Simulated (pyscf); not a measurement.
# Four-centre exchange: H₃C–N(CH₃)–Al(CH₃)–CH₃ + water (H₂O) → H₃C–N(CH₃)–Al(CH₃)–OH + methane (CH₄)

Gas phase, singlet surface, charge 0. Bonds broken: Al4–C5, O19–H20. Bonds formed: Al4–O19, C5–H20. PySCF, gas phase, ωB97X-D3(BJ)/def2-SVP geometries.

Transition state (Å):

```xyz
21

C     -1.0119     1.6851     0.9793
N     -1.0814     0.2432     1.0060
C     -2.3379    -0.2477     1.5274
Al     0.2207    -0.8432     0.4042
C      0.9991    -0.0953    -1.4535
C     -0.0107    -2.7790     0.4086
H     -1.1195     2.1312     1.9904
H     -1.8054     2.1356     0.3467
H     -0.0448     2.0280     0.5727
H     -2.3581    -1.3497     1.5240
H     -3.2057     0.1009     0.9292
H     -2.5160     0.0827     2.5721
H      0.4952     0.8477    -1.7185
H      0.4513    -0.9184    -1.9515
H      1.9863    -0.1028    -1.9471
H     -0.8806    -3.0940    -0.1937
H     -0.1610    -3.1770     1.4270
H      0.8769    -3.2835    -0.0096
O      1.9436    -0.2734     0.9628
H      1.7496    -0.0179    -0.1848
H      2.0485     0.4947     1.5385
```

One imaginary mode, 1292i cm⁻¹; descent along it reached the two sides named, in the forms told below.

```json
[
 {"bond": "Al4–C5", "change": "breaks", "reactant side (Å)": "1.970", "saddle": "2.149", "product side": "3.1"},
 {"bond": "O19–H20", "change": "breaks", "reactant side (Å)": "0.966", "saddle": "1.192", "product side": "2.6"},
 {"bond": "Al4–O19", "change": "forms", "reactant side (Å)": "2.033", "saddle": "1.899", "product side": "1.716"},
 {"bond": "C5–H20", "change": "forms", "reactant side (Å)": "3.2", "saddle": "1.476", "product side": "1.101"}
]
```

Electronic energies relative to the separated reactants (kcal/mol):

```json
[
 {"level": "ωB97X-D3(BJ)/def2-TZVP", "barrier": "0.5", "reaction energy": "-34.1", "reverse barrier": "34.6"},
 {"level": "PBE/def2-TZVP", "barrier": "-0.8", "reaction energy": "-33.4", "reverse barrier": "32.6"},
 {"level": "r²SCAN/def2-TZVP", "barrier": "-2.6", "reaction energy": "-35.7", "reverse barrier": "33.1"},
 {"level": "B3LYP-D3(BJ)/def2-TZVP", "barrier": "1.1", "reaction energy": "-35.6", "reverse barrier": "36.8"},
 {"level": "PBE0-D3(BJ)/def2-TZVP", "barrier": "-1.1", "reaction energy": "-33.1", "reverse barrier": "32.0"},
 {"level": "M06-2X/def2-TZVP", "barrier": "-0.2", "reaction energy": "-35.7", "reverse barrier": "35.5"},
 {"level": "ωB97M-D3(BJ)/def2-TZVP", "barrier": "1.1", "reaction energy": "-34.5", "reverse barrier": "35.6"},
 {"level": "HF/def2-TZVP", "barrier": "15.8", "reaction energy": "-38.7", "reverse barrier": "54.5"}
]
```

With ωB97M-D3(BJ)/def2-TZVP energies and thermal terms (ideal gas, 1 atm, RRHO with modes under 100 cm⁻¹ raised to 100, one conformer), in kcal/mol:

```json
[
 {"T (K)": "298", "ΔH‡": "-0.5", "ΔH": "-34.1"},
 {"T (K)": "600", "ΔH‡": "-0.3", "ΔH": "-34.5"},
 {"T (K)": "900", "ΔH‡": "0.3", "ΔH": "-34.7"},
 {"T (K)": "1200", "ΔH‡": "1.1", "ΔH": "-34.7"}
]
```

On the reactant side the descent ends in an adduct with a Al–O contact, 16.5 kcal/mol under the separated species and 17.0 kcal/mol under the saddle at ωB97X-D3(BJ)/def2-TZVP. At PBE, r²SCAN, PBE0-D3(BJ), M06-2X the saddle lies under the separated reactants, which points to a path from their complex (located at ωB97X-D3(BJ) alone). What is counted as formed (Al–O) is already present as a longer contact in the reactant adduct; forming that adduct is a step of its own. At the saddle there is also a short Al–H contact that neither side keeps. H₃C–N(CH₃)–Al(CH₃)–CH₃ lies 12.1 kcal/mol over its isomer H₃C–CH₂–CH₂–Al(CH₃)–NH₂ (electronic energy, ωB97M-D3(BJ)/def2-TZVP). This is the saddle that the search found; another between the same sides may lie lower.
